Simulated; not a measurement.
# C4H7 radical: geometry and frequencies at several levels

Aim: geometry and frequencies at several levels, for C4H7 radical, with the cost of each level. Spin multiplicity 2.

Computed with an electronic-structure code (the levels named in each step, unless a step's input says otherwise).

### Step 1. The starting structure

Bond lengths: C1–C2 1.501 Å, C2–C3 1.563 Å, C1–C4 1.501 Å, C3–C4 1.563 Å, C1–H5 1.101 Å, C2–H6 1.117 Å, C2–H7 1.117 Å, C3–H8 1.108 Å, C3–H9 1.108 Å, C4–H10 1.117 Å, C4–H11 1.117 Å. Angles (14 of 21 angles, heavy atoms first): C1–C2–C3 87.9°, C2–C1–C4 94.5°, C2–C3–C4 89.6°, C1–C4–C3 87.9°, C1–C2–H6 116.1°, C1–C2–H7 116.1°, C3–C2–H6 115.3°, C3–C2–H7 115.3°, C2–C1–H5 132.8°, C4–C1–H5 132.8°, C2–C3–H8 114.6°, C2–C3–H9 114.6°, C4–C3–H8 114.6°, C4–C3–H9 114.6°.

Structure file:

```xyz
11

C     0.1689    0.7130   -0.7742
C     1.0533    0.1417    0.2953
C    -0.1678   -0.7101    0.7713
C    -1.0379   -0.0789   -0.3634
H     0.3438    1.4480   -1.5755
H     1.9348   -0.4454   -0.0581
H     1.4488    0.8680    1.0455
H    -0.5152   -0.4836    1.7984
H    -0.0261   -1.8054    0.6881
H    -1.9184    0.5129   -0.0151
H    -1.4323   -0.8005   -1.1187
```

### Step 2. Relaxation, HF/STO-3G

The input, input.yaml:

```yaml
crystal:
  periodic: [false, false, false]
  atoms:
    - { symbol: C, position_ang: [0.1689426, 0.71295498, -0.77421566] }
    - { symbol: C, position_ang: [1.05325451, 0.14166721, 0.2953286] }
    - { symbol: C, position_ang: [-0.167835, -0.71007395, 0.77132264] }
    - { symbol: C, position_ang: [-1.0379387, -0.0788561, -0.36339172] }
    - { symbol: H, position_ang: [0.34383065, 1.44796913, -1.57546976] }
    - { symbol: H, position_ang: [1.93483872, -0.44541958, -0.05807955] }
    - { symbol: H, position_ang: [1.44877181, 0.86800988, 1.04550657] }
    - { symbol: H, position_ang: [-0.51524392, -0.48360545, 1.79838694] }
    - { symbol: H, position_ang: [-0.02610809, -1.80543435, 0.68806398] }
    - { symbol: H, position_ang: [-1.9184405, 0.51292697, -0.01514825] }
    - { symbol: H, position_ang: [-1.43227206, -0.80049873, -1.11869378] }
magnetization:
  spin_polarized: true
  initial_magnetization: 1
basis:
  gaussian: { orbitals: STO-3G }
hamiltonian:
  xc: hf
relax:
  f_tol: 0.002
  max_steps: 150
```

On the command line:

```bash
$ dft run input.yaml --threads 4 --pin off --max-ram 10240MiB --backend cpu --events-out ev --progress --plain --runs-dir out
```

The log of the run:

```text
Warning: RAYON_NUM_THREADS=4 ignored (pool sized by the plan → 4); use --threads N
The last accepted step is kept in <dir> (removed where the run ends without a failure and the disk answers)
Engine: dft, x86_64-unknown-linux-gnu
Functional definition: HF
  exchange = exact_x
  correlation = 0
415 factors; integrals over basis functions are off by at most 1.1e-5 eV
mean field evaluation 1: about -4179.0999 eV, gradient 1.1e1 eV
mean field evaluation 2: about -4179.2658 eV, gradient 1.1e1 eV
mean field evaluation 4: about -4180.4340 eV, gradient 1.1e0 eV
mean field evaluation 8: about -4180.4530 eV, gradient 1.6e-2 eV
mean field -4180.45299613 eV, -153.6288139948 hartree, gradient 6.9e-5 eV, S^2 0.770098; 0 other end points of the search recorded, 0 dependent functions left out
the calculation of the forces begins
reference -4180.45299613 eV, -153.6288139948 hartree; 16, 15 occupied and 11, 12 virtual orbitals, 415 factors
relax step   1: F+E_penalty+E_count = -4180.45299613 eV  Δ(F+E_penalty+E_count) = +0.000e0 eV  max|allowed force component| = 2.020e0 eV/Å  Δτ_max = 0.0000 Å  (33 SCF iters, accepted)
these checks for a lower state are left out or cut short: starts, cluster_reference, orbital_swaps, neighbouring_geometries, increment
415 factors; integrals over basis functions are off by at most 1.0e-5 eV
mean field evaluation 16: about -4180.5647 eV, gradient 2.2e-5 eV
mean field -4180.56467049 eV, -153.6329179519 hartree, gradient 2.2e-5 eV, S^2 0.770004; 0 other end points of the search recorded, 0 dependent functions left out
the calculation of the forces begins
reference -4180.56467049 eV, -153.6329179519 hartree; 16, 15 occupied and 11, 12 virtual orbitals, 415 factors
relax step   2: F+E_penalty+E_count = -4180.56467049 eV  Δ(F+E_penalty+E_count) = -1.117e-1 eV  max|allowed force component| = 2.531e-1 eV/Å  Δτ_max = 0.0298 Å  (28 SCF iters, accepted)
these checks for a lower state are left out or cut short: starts, cluster_reference, orbital_swaps, neighbouring_geometries, increment
415 factors; integrals over basis functions are off by at most 1.0e-5 eV
mean field -4180.56615798 eV, -153.6329726164 hartree, gradient 1.9e-5 eV, S^2 0.770292; 0 other end points of the search recorded, 0 dependent functions left out
the calculation of the forces begins
reference -4180.56615798 eV, -153.6329726164 hartree; 16, 15 occupied and 11, 12 virtual orbitals, 415 factors
relax step   3: F+E_penalty+E_count = -4180.56615798 eV  Δ(F+E_penalty+E_count) = -1.487e-3 eV  max|allowed force component| = 1.535e-2 eV/Å  Δτ_max = 0.0036 Å  (30 SCF iters, accepted)
these checks for a lower state are left out or cut short: starts, cluster_reference, orbital_swaps, neighbouring_geometries, increment
415 factors; integrals over basis functions are off by at most 1.0e-5 eV
mean field -4180.56620612 eV, -153.6329743854 hartree, gradient 1.9e-5 eV, S^2 0.770324; 0 other end points of the search recorded, 0 dependent functions left out
the calculation of the forces begins
reference -4180.56620612 eV, -153.6329743854 hartree; 16, 15 occupied and 11, 12 virtual orbitals, 415 factors
relax step   4: F+E_penalty+E_count = -4180.56620612 eV  Δ(F+E_penalty+E_count) = -4.814e-5 eV  max|allowed force component| = 1.078e-2 eV/Å  Δτ_max = 0.0018 Å  (30 SCF iters, accepted)
these checks for a lower state are left out or cut short: starts, cluster_reference, orbital_swaps, neighbouring_geometries, increment
415 factors; integrals over basis functions are off by at most 1.0e-5 eV
mean field evaluation 32: about -4180.4126 eV, gradient 1.1e-1 eV
mean field -4180.56621535 eV, -153.6329747246 hartree, gradient 1.9e-5 eV, S^2 0.770312; 0 other end points of the search recorded, 0 dependent functions left out
the calculation of the forces begins
reference -4180.56621535 eV, -153.6329747246 hartree; 16, 15 occupied and 11, 12 virtual orbitals, 415 factors
relax step   5: F+E_penalty+E_count = -4180.56621535 eV  Δ(F+E_penalty+E_count) = -9.230e-6 eV  max|allowed force component| = 3.748e-3 eV/Å  Δτ_max = 0.0006 Å  (30 SCF iters, accepted)
these checks for a lower state are left out or cut short: starts, cluster_reference, orbital_swaps, neighbouring_geometries, increment
415 factors; integrals over basis functions are off by at most 1.0e-5 eV
mean field -4180.56622756 eV, -153.6329751733 hartree, gradient 1.9e-5 eV, S^2 0.770296; 0 other end points of the search recorded, 0 dependent functions left out
the calculation of the forces begins
reference -4180.56622756 eV, -153.6329751733 hartree; 16, 15 occupied and 11, 12 virtual orbitals, 415 factors
relax step   6: F+E_penalty+E_count = -4180.56622756 eV  Δ(F+E_penalty+E_count) = -1.221e-5 eV  max|allowed force component| = 2.678e-2 eV/Å  Δτ_max = 0.0023 Å  (30 SCF iters, accepted)
these checks for a lower state are left out or cut short: starts, cluster_reference, orbital_swaps, neighbouring_geometries, increment
415 factors; integrals over basis functions are off by at most 1.1e-5 eV
mean field -4180.58266414 eV, -153.6335792063 hartree, gradient 2.0e-5 eV, S^2 0.767887; 0 other end points of the search recorded, 0 dependent functions left out
the calculation of the forces begins
reference -4180.58266414 eV, -153.6335792063 hartree; 16, 15 occupied and 11, 12 virtual orbitals, 415 factors
relax step   7: F+E_penalty+E_count = -4180.58266414 eV  Δ(F+E_penalty+E_count) = -1.644e-2 eV  max|allowed force component| = 3.255e-1 eV/Å  Δτ_max = 0.1218 Å  (33 SCF iters, accepted)
these checks for a lower state are left out or cut short: starts, cluster_reference, orbital_swaps, neighbouring_geometries, increment
415 factors; integrals over basis functions are off by at most 1.7e-5 eV
mean field -4180.59299137 eV, -153.6339587251 hartree, gradient 2.1e-5 eV, S^2 0.766031; 0 other end points of the search recorded, 0 dependent functions left out
the calculation of the forces begins
reference -4180.59299137 eV, -153.6339587251 hartree; 16, 15 occupied and 11, 12 virtual orbitals, 415 factors
relax step   8: F+E_penalty+E_count = -4180.59299137 eV  Δ(F+E_penalty+E_count) = -1.033e-2 eV  max|allowed force component| = 5.374e-2 eV/Å  Δτ_max = 0.0801 Å  (35 SCF iters, accepted)
these checks for a lower state are left out or cut short: starts, cluster_reference, orbital_swaps, neighbouring_geometries, increment
415 factors; integrals over basis functions are off by at most 1.7e-5 eV
mean field evaluation 64: about -4180.5937 eV, gradient 1.1e-1 eV
mean field -4180.59379307 eV, -153.6339881871 hartree, gradient 2.3e-5 eV, S^2 0.765835; 0 other end points of the search recorded, 0 dependent functions left out
the calculation of the forces begins
reference -4180.59379307 eV, -153.6339881871 hartree; 16, 15 occupied and 11, 12 virtual orbitals, 415 factors
relax step   9: F+E_penalty+E_count = -4180.59379307 eV  Δ(F+E_penalty+E_count) = -8.017e-4 eV  max|allowed force component| = 2.041e-2 eV/Å  Δτ_max = 0.0230 Å  (27 SCF iters, accepted)
these checks for a lower state are left out or cut short: starts, cluster_reference, orbital_swaps, neighbouring_geometries, increment
415 factors; integrals over basis functions are off by at most 1.7e-5 eV
mean field -4180.59382079 eV, -153.6339892059 hartree, gradient 2.1e-5 eV, S^2 0.765852; 0 other end points of the search recorded, 0 dependent functions left out
the calculation of the forces begins
reference -4180.59382079 eV, -153.6339892059 hartree; 16, 15 occupied and 11, 12 virtual orbitals, 415 factors
relax step  10: F+E_penalty+E_count = -4180.59382079 eV  Δ(F+E_penalty+E_count) = -2.772e-5 eV  max|allowed force component| = 7.682e-3 eV/Å  Δτ_max = 0.0018 Å  (31 SCF iters, accepted)
these checks for a lower state are left out or cut short: starts, cluster_reference, orbital_swaps, neighbouring_geometries, increment
415 factors; integrals over basis functions are off by at most 1.7e-5 eV
mean field -4180.59382402 eV, -153.6339893245 hartree, gradient 2.1e-5 eV, S^2 0.765854; 0 other end points of the search recorded, 0 dependent functions left out
the calculation of the forces begins
reference -4180.59382402 eV, -153.6339893245 hartree; 16, 15 occupied and 11, 12 virtual orbitals, 415 factors
relax step  11: F+E_penalty+E_count = -4180.59382402 eV  Δ(F+E_penalty+E_count) = -3.229e-6 eV  max|allowed force component| = 1.829e-3 eV/Å  Δτ_max = 0.0020 Å  (30 SCF iters, accepted)
415 factors; integrals over basis functions are off by at most 1.7e-5 eV
mean field evaluation 96: about -4180.5949 eV, gradient 5.5e-4 eV
mean field -4180.59382402 eV, -153.6339893245 hartree, gradient 2.1e-5 eV, S^2 0.765854; 1 other end points of the search recorded, 0 dependent functions left out
the calculation of the forces begins
reference -4180.59382402 eV, -153.6339893245 hartree; 16, 15 occupied and 11, 12 virtual orbitals, 415 factors
Total energy: -4180.59382402 eV, -153.6339893245 hartree
Atom 0 at     0.130737     0.842779    -0.696386 Å, force    -0.000338     0.001829     0.000489 eV/Å
Atom 1 at     1.046285     0.166551     0.321405 Å, force     0.001514    -0.000485    -0.000351 eV/Å
Atom 2 at    -0.166610    -0.704987     0.765734 Å, force    -0.000353    -0.000337     0.001189 eV/Å
Atom 3 at    -1.051877    -0.054704    -0.339507 Å, force    -0.000920    -0.000758    -0.001102 eV/Å
Atom 4 at     0.394704     1.244821    -1.668983 Å, force     0.000135    -0.000057    -0.000413 eV/Å
Atom 5 at     1.868317    -0.401032    -0.111936 Å, force     0.000416    -0.000052     0.000489 eV/Å
Atom 6 at     1.448467     0.821050     1.093228 Å, force    -0.000314    -0.000444    -0.000820 eV/Å
Atom 7 at    -0.506727    -0.502211     1.777599 Å, force    -0.000360    -0.000673     0.001373 eV/Å
Atom 8 at    -0.018289    -1.775608     0.653282 Å, force     0.000020     0.001458    -0.000548 eV/Å
Atom 9 at    -1.936362     0.464113     0.027021 Å, force     0.000799    -0.000324    -0.000470 eV/Å
Atom 10 at    -1.356846    -0.741132    -1.127848 Å, force    -0.000602    -0.000159     0.000166 eV/Å
Dipole moment:     0.008133    -0.040415    -0.012289 e Å
```

It took 9.9 s on 4 threads of Intel Xeon at 2.50GHz (Skylake/Cascade Lake), shared host; peak memory 0.092 GiB.

Step by step:

| step | E - E(step 1) (eV) | largest force component (eV/Å) |
| --- | --- | --- |
| 1 | 0.0000 | 2.0198 |
| 2 | -0.1117 | 0.2531 |
| 3 | -0.1132 | 0.0153 |
| 4 | -0.1132 | 0.0108 |
| 5 | -0.1132 | 0.0037 |
| 6 | -0.1132 | 0.0268 |
| 7 | -0.1297 | 0.3255 |
| 8 | -0.1400 | 0.0537 |
| 9 | -0.1408 | 0.0204 |
| 10 | -0.1408 | 0.0077 |
| 11 | -0.1408 | 0.0018 |

Step 1 is the start.

Before: Bond lengths: C1–C2 1.501 Å, C2–C3 1.563 Å, C1–C4 1.501 Å, C3–C4 1.563 Å, C1–H5 1.101 Å, C2–H6 1.117 Å, C2–H7 1.117 Å, C3–H8 1.108 Å, C3–H9 1.108 Å, C4–H10 1.117 Å, C4–H11 1.117 Å. Angles (14 of 21 angles, heavy atoms first): C1–C2–C3 87.9°, C2–C1–C4 94.5°, C2–C3–C4 89.6°, C1–C4–C3 87.9°, C1–C2–H6 116.1°, C1–C2–H7 116.1°, C3–C2–H6 115.3°, C3–C2–H7 115.3°, C2–C1–H5 132.8°, C4–C1–H5 132.8°, C2–C3–H8 114.6°, C2–C3–H9 114.6°, C4–C3–H8 114.6°, C4–C3–H9 114.6°.

After: Bond lengths: C1–C2 1.527 Å, C2–C3 1.558 Å, C1–C4 1.527 Å, C3–C4 1.558 Å, C1–H5 1.085 Å, C2–H6 1.089 Å, C2–H7 1.089 Å, C3–H8 1.087 Å, C3–H9 1.087 Å, C4–H10 1.089 Å, C4–H11 1.089 Å. Angles (14 of 21 angles, heavy atoms first): C1–C2–C3 88.3°, C2–C1–C4 92.8°, C2–C3–C4 90.4°, C1–C4–C3 88.3°, C1–C2–H6 114.7°, C1–C2–H7 115.3°, C3–C2–H6 114.2°, C3–C2–H7 114.9°, C2–C1–H5 128.0°, C4–C1–H5 128.0°, C2–C3–H8 113.9°, C2–C3–H9 114.5°, C4–C3–H8 113.9°, C4–C3–H9 114.5°.

### Step 3. Frequencies, HF/STO-3G

The input, input.yaml:

```yaml
crystal:
  periodic: [false, false, false]
  atoms:
    - { symbol: C, position_ang: [0.13073653, 0.84277882, -0.69638586] }
    - { symbol: C, position_ang: [1.04628543, 0.16655124, 0.32140546] }
    - { symbol: C, position_ang: [-0.16661007, -0.7049865, 0.76573418] }
    - { symbol: C, position_ang: [-1.05187679, -0.05470381, -0.33950703] }
    - { symbol: H, position_ang: [0.39470448, 1.24482122, -1.66898259] }
    - { symbol: H, position_ang: [1.8683171, -0.40103221, -0.11193588] }
    - { symbol: H, position_ang: [1.4484666, 0.82104993, 1.09322792] }
    - { symbol: H, position_ang: [-0.50672667, -0.50221149, 1.77759943] }
    - { symbol: H, position_ang: [-0.01828909, -1.77560842, 0.65328158] }
    - { symbol: H, position_ang: [-1.93636196, 0.46411312, 0.02702128] }
    - { symbol: H, position_ang: [-1.35684553, -0.74113189, -1.12784848] }
magnetization:
  spin_polarized: true
  initial_magnetization: 1
basis:
  gaussian: { orbitals: STO-3G }
hamiltonian:
  xc: hf
phonons: {}
```

On the command line:

```bash
$ dft run input.yaml --threads 4 --pin off --max-ram 10240MiB --backend cpu --events-out ev --progress --plain --runs-dir out
```

The log of the run (excerpt; [...] marks lines left out):

```text
Warning: RAYON_NUM_THREADS=4 ignored (pool sized by the plan → 4); use --threads N
[...]
[... 1 set-up line as earlier in the session ...]
[...]
418 factors; integrals over basis functions are off by at most 1.2e-5 eV
[...]
mean field -4180.59383944 eV, -153.6339898910 hartree, gradient 6.5e-5 eV, S^2 0.765854; 0 other end points of the search recorded, 0 dependent functions left out
[...]
reference -4180.59383944 eV, -153.6339898910 hartree; 16, 15 occupied and 11, 12 virtual orbitals, 418 factors
[...]
418 factors; integrals over basis functions are off by at most 1.2e-5 eV
[...]
mean field -4180.59362122 eV, -153.6339818715 hartree, gradient 1.6e-6 eV, S^2 0.765928; 0 other end points of the search recorded, 0 dependent functions left out
[...]
reference -4180.59362122 eV, -153.6339818715 hartree; 16, 15 occupied and 11, 12 virtual orbitals, 418 factors
[...]
418 factors; integrals over basis functions are off by at most 1.2e-5 eV
[...]
Atom 3 at    -1.051877    -0.054704    -0.339507 Å, force    -0.000916    -0.000737    -0.001114 eV/Å
Atom 4 at     0.394704     1.244821    -1.668983 Å, force     0.000143    -0.000076    -0.000427 eV/Å
Atom 5 at     1.868317    -0.401032    -0.111936 Å, force     0.000417    -0.000048     0.000472 eV/Å
Atom 6 at     1.448467     0.821050     1.093228 Å, force    -0.000312    -0.000443    -0.000819 eV/Å
Atom 7 at    -0.506727    -0.502211     1.777599 Å, force    -0.000362    -0.000680     0.001378 eV/Å
Atom 8 at    -0.018289    -1.775608     0.653282 Å, force     0.000019     0.001462    -0.000551 eV/Å
Atom 9 at    -1.936362     0.464113     0.027021 Å, force     0.000799    -0.000325    -0.000469 eV/Å
Atom 10 at    -1.356846    -0.741132    -1.127848 Å, force    -0.000593    -0.000154     0.000154 eV/Å
Dipole moment:     0.008133    -0.040416    -0.012288 e Å
Vibrations: 154.60 508.19 869.27 897.14 943.02 1108.84 1111.76 1168.50 1216.96 1217.06 1237.11 1436.57 1452.04 1476.15 1511.67 1597.73 1600.36 1797.77 1800.90 1826.05 3591.51 3591.95 3620.57 3690.58 3711.50 3712.38 3747.55 cm⁻¹, zero-point energy 3.136661 eV
```

It took 22 s on 4 threads of Intel Xeon at 2.50GHz (Skylake/Cascade Lake), shared host; peak memory 0.092 GiB.

Harmonic frequencies (cm⁻¹; negative: imaginary): 155, 508, 869, 897, 943, 1109, 1112, 1169, 1217, 1217, 1237, 1437, 1452, 1476, 1512, 1598, 1600, 1798, 1801, 1826, 3592, 3592, 3621, 3691, 3712, 3712, 3748.

### Step 4. Relaxation, HF/6-31G*

The input, input.yaml:

```yaml
crystal:
  periodic: [false, false, false]
  atoms:
    - { symbol: C, position_ang: [0.1689426, 0.71295498, -0.77421566] }
    - { symbol: C, position_ang: [1.05325451, 0.14166721, 0.2953286] }
    - { symbol: C, position_ang: [-0.167835, -0.71007395, 0.77132264] }
    - { symbol: C, position_ang: [-1.0379387, -0.0788561, -0.36339172] }
    - { symbol: H, position_ang: [0.34383065, 1.44796913, -1.57546976] }
    - { symbol: H, position_ang: [1.93483872, -0.44541958, -0.05807955] }
    - { symbol: H, position_ang: [1.44877181, 0.86800988, 1.04550657] }
    - { symbol: H, position_ang: [-0.51524392, -0.48360545, 1.79838694] }
    - { symbol: H, position_ang: [-0.02610809, -1.80543435, 0.68806398] }
    - { symbol: H, position_ang: [-1.9184405, 0.51292697, -0.01514825] }
    - { symbol: H, position_ang: [-1.43227206, -0.80049873, -1.11869378] }
magnetization:
  spin_polarized: true
  initial_magnetization: 1
basis:
  gaussian: { orbitals: "6-31G*" }
hamiltonian:
  xc: hf
relax:
  f_tol: 0.002
  max_steps: 150
```

On the command line:

```bash
$ dft run input.yaml --threads 4 --pin off --max-ram 10240MiB --backend cpu --events-out ev --progress --plain --runs-dir out
```

The log of the run (excerpt; [...] marks lines left out):

```text
Warning: RAYON_NUM_THREADS=4 ignored (pool sized by the plan → 4); use --threads N
[...]
[... 1 set-up line as earlier in the session ...]
[...]
905 factors; integrals over basis functions are off by at most 3.7e-4 eV
[...]
mean field -4230.37962492 eV, -155.4635837616 hartree, gradient 1.7e-5 eV, S^2 0.767138; 0 other end points of the search recorded, 0 dependent functions left out
[...]
reference -4230.37962492 eV, -155.4635837616 hartree; 16, 15 occupied and 58, 59 virtual orbitals, 905 factors
relax step   1: F+E_penalty+E_count = -4230.37962492 eV  Δ(F+E_penalty+E_count) = +0.000e0 eV  max|allowed force component| = 1.179e0 eV/Å  Δτ_max = 0.0000 Å  (41 SCF iters, accepted)
[...]
relax step   5: F+E_penalty+E_count = -4230.47595159 eV  Δ(F+E_penalty+E_count) = -1.021e-5 eV  max|allowed force component| = 2.112e-3 eV/Å  Δτ_max = 0.0006 Å  (24 SCF iters, accepted)
[...]
Atom 1 at     1.050984     0.138912     0.298752 Å, force    -0.000026     0.000153     0.000196 eV/Å
Atom 2 at    -0.173091    -0.690011     0.781295 Å, force    -0.000142     0.000744     0.000217 eV/Å
Atom 3 at    -1.037538    -0.081327    -0.359124 Å, force    -0.000114     0.000137     0.000150 eV/Å
Atom 4 at     0.341756     1.414185    -1.557590 Å, force    -0.000111    -0.000004     0.000353 eV/Å
Atom 5 at     1.838205    -0.459749    -0.155018 Å, force     0.000352     0.000032    -0.000064 eV/Å
Atom 6 at     1.512161     0.780272     1.044898 Å, force     0.000174    -0.000428    -0.000015 eV/Å
Atom 7 at    -0.514162    -0.416719     1.772579 Å, force     0.000127     0.000600    -0.000581 eV/Å
Atom 8 at    -0.048594    -1.765555     0.746126 Å, force     0.000105     0.000039    -0.000370 eV/Å
Atom 9 at    -1.952229     0.414946    -0.046371 Å, force    -0.000049    -0.000456    -0.000080 eV/Å
Atom 10 at    -1.297122    -0.790376    -1.142631 Å, force    -0.000253    -0.000026    -0.000259 eV/Å
Dipole moment:     0.007970    -0.050860    -0.008276 e Å
```

Wall time 36 s (4 threads of Intel Xeon at 2.50GHz (Skylake/Cascade Lake), shared host); peak memory 0.16 GiB.

The steps of the relaxation:

| step | E - E(step 1) (eV) | largest force component (eV/Å) |
| --- | --- | --- |
| 1 | 0.0000 | 1.1795 |
| 2 | -0.0900 | 0.3815 |
| 3 | -0.0962 | 0.0437 |
| 4 | -0.0963 | 0.0093 |
| 5 | -0.0963 | 0.0021 |
| 6 | -0.0963 | 0.0071 |
| 7 | -0.0963 | 0.0145 |
| 8 | -0.0963 | 0.0023 |
| 9 | -0.0964 | 0.0204 |
| 10 | -0.0964 | 0.0095 |
| 11 | -0.0965 | 0.0389 |
| 12 | -0.0967 | 0.0397 |
| 13 | -0.0991 | 0.0263 |
| 14 | -0.0994 | 0.0414 |
| 15 | -0.0995 | 0.0521 |
| 16 | -0.0999 | 0.0442 |
| 17 | -0.1001 | 0.0192 |
| 18 | -0.1001 | 0.0053 |
| 19 | -0.1001 | 0.0008 |

Step 1 is the start.

Before: Bond lengths: C1–C2 1.501 Å, C2–C3 1.563 Å, C1–C4 1.501 Å, C3–C4 1.563 Å, C1–H5 1.101 Å, C2–H6 1.117 Å, C2–H7 1.117 Å, C3–H8 1.108 Å, C3–H9 1.108 Å, C4–H10 1.117 Å, C4–H11 1.117 Å. Angles (14 of 21 angles, heavy atoms first): C1–C2–C3 87.9°, C2–C1–C4 94.5°, C2–C3–C4 89.6°, C1–C4–C3 87.9°, C1–C2–H6 116.1°, C1–C2–H7 116.1°, C3–C2–H6 115.3°, C3–C2–H7 115.3°, C2–C1–H5 132.8°, C4–C1–H5 132.8°, C2–C3–H8 114.6°, C2–C3–H9 114.6°, C4–C3–H8 114.6°, C4–C3–H9 114.6°.

After: Bond lengths: C1–C2 1.510 Å, C2–C3 1.555 Å, C1–C4 1.510 Å, C3–C4 1.555 Å, C1–H5 1.076 Å, C2–H6 1.088 Å, C2–H7 1.087 Å, C3–H8 1.083 Å, C3–H9 1.083 Å, C4–H10 1.087 Å, C4–H11 1.088 Å. Angles (14 of 21 angles, heavy atoms first): C1–C2–C3 87.8°, C2–C1–C4 93.6°, C2–C3–C4 90.1°, C1–C4–C3 87.8°, C1–C2–H6 114.5°, C1–C2–H7 116.3°, C3–C2–H6 113.9°, C3–C2–H7 115.8°, C2–C1–H5 131.2°, C4–C1–H5 131.2°, C2–C3–H8 113.4°, C2–C3–H9 115.4°, C4–C3–H8 113.4°, C4–C3–H9 115.4°.

[end of part 1 of 2]
